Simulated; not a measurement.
Surface energy of relaxed, unreconstructed slabs of bcc Ba (J/m²), each level at its own lattice constant:

```csv
face,atoms in the slab,LDA,PBE,PBEsol
(100),6,0.41,0.32,0.37
(110),4,0.41,0.31,0.37
(111),12,?,0.39,0.46
(211),12 (PBE: 6),0.49,0.38,0.44
```

Question: Estimate the withheld value from the ratio of LDA and PBE on the other faces.

Answer: Ratios: (100) 1.281, (110) 1.323, (211) 1.289; mean 1.298. For the (111) face: 0.39 × 1.298 = 0.51 J/m². The run gives 0.50 J/m².

The program's density-functional and Hartree–Fock values are scalar-relativistic unless marked +SOC, with PAW data made under PBE.

The program is a code for electronic structure.
